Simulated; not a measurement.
Input file:

```yaml
crystal:
  periodic: [false, false, false]
  atoms:
    - {symbol: C, position_ang: [0.000000, 0.000000, 1.093343]}
    - {symbol: Mg, position_ang: [0.000000, 0.000000, -0.913622]}
    - {symbol: H, position_ang: [0.000000, 0.000000, 2.430343]}
    - {symbol: H, position_ang: [0.000000, 0.000000, -2.610064]}
basis:
  gaussian: {orbitals: 6-31G}
magnetization: {spin_polarized: false, initial_magnetization: 2}
correlation: {method: fci, electrons: outside_noble_gas}
```

```sh
$ dft run in.yaml --threads 1 --pin off --events-out ev --progress --plain --max-ram 2393MiB
```

Task: Roughly how long does this take on 1 thread of Arm Neoverse V1, shared host, and how much host memory?

Result: 2 min wall and 0.74 GiB.

```
551 factors; integrals over basis functions are off by at most 1.1e-7 eV
mean field evaluation 1: about -6488.4253 eV, gradient 9.6e0 eV
mean field evaluation 2: about -6488.4414 eV, gradient 9.6e0 eV
mean field evaluation 4: about -6489.0777 eV, gradient 4.8e-1 eV
mean field evaluation 8: about -6489.0802 eV, gradient 8.0e-4 eV
mean field -6489.08017437 eV, -238.4692979514 hartree, gradient 1.5e-6 eV, S^2 2.000000; 0 other end points of the search recorded, 0 dependent functions left out
mean field evaluation 16: about -6489.2672 eV, gradient 6.2e-1 eV
6 core orbitals not correlated: weight in the atoms' cores, before any rotation towards them, 1.000 or more for the frozen orbitals, at most 0.000 for the correlated occupied ones
reference -6489.08017437 eV, -238.4692979514 hartree; 5, 3 occupied and 15, 17 virtual orbitals, 551 factors
state -6491.91310468 eV, -238.5734062202 hartree
Total energy: -6491.91310468 eV, -238.5734062202 hartree
```

Natural occupations: 1.9663 1.9546 1.9413 0.9894 0.9894 0.0563 0.0421 0.0182 0.0128 0.0128 0.0042 0.0036 0.0024 0.0024 0.0016 0.0012 0.0005 0.0003 0.0003 0.0002.
